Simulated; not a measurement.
Input (revPBE/def2-TZVPD):

Input:
```yaml
crystal:
  periodic: [false, false, false]
  atoms:
    - {symbol: Si, position_ang: [0.04390558, -0.06769682, -0.01869154]}
    - {symbol: H, position_ang: [-0.15716933, 1.17845905, -0.86390070]}
    - {symbol: H, position_ang: [-0.74566751, 0.21360056, 1.24825763]}
    - {symbol: H, position_ang: [1.45766956, 0.44463684, 0.60925713]}
    - {symbol: H, position_ang: [-1.16951085, -0.88894093, -0.73193245]}
basis:
  gaussian:
    orbitals: def2-TZVPD
hamiltonian:
  xc: {name: revPBE}
total_charge: -1
magnetization: {spin_polarized: true, initial_magnetization: 1}
output: {forces: true}
```

Output:

```
WARN dft: RAYON_NUM_THREADS=1 ignored (pool sized by the plan → 1); use --threads N
Functional definition: revPBE
integrals: 0.01 GiB planned
479 factors; their error is unknown
mean field: 0.18 GiB planned
mean field evaluation 1: about -7939.0049 eV, gradient 9.5e0 eV
mean field evaluation 2: about -7939.2689 eV, gradient 7.6e0 eV
mean field evaluation 4: about -7939.6621 eV, gradient 3.7e-1 eV
mean field evaluation 8: about -7939.6572 eV, gradient 5.1e-2 eV
mean field evaluation 16: about -7937.7111 eV, gradient 5.7e0 eV
mean field -7939.65719044 eV, -291.7770200556 hartree, gradient 1.2e-5 eV, S^2 0.754966; 0 other end points of the search recorded, 0 dependent functions left out
the calculation of the forces begins
reference -7939.65724248 eV, -291.7770219682 hartree; 10, 9 occupied and 69, 70 virtual orbitals, 479 factors
Total energy: -7939.65724248 eV, -291.7770219682 hartree
Atom 0 at     0.043906    -0.067697    -0.018692 Å, force     0.058171    -0.089692    -0.024765 eV/Å
Atom 1 at    -0.157169     1.178459    -0.863901 Å, force    -0.038381     0.184424    -0.108196 eV/Å
Atom 2 at    -0.745668     0.213601     1.248258 Å, force    -0.117117     0.055334     0.174394 eV/Å
Atom 3 at     1.457670     0.444637     0.609257 Å, force     0.129524    -0.033987     0.020563 eV/Å
Atom 4 at    -1.169511    -0.888941    -0.731932 Å, force    -0.032197    -0.116078    -0.061997 eV/Å
Dipole moment:     0.000151    -0.000234    -0.000064 e Å
```
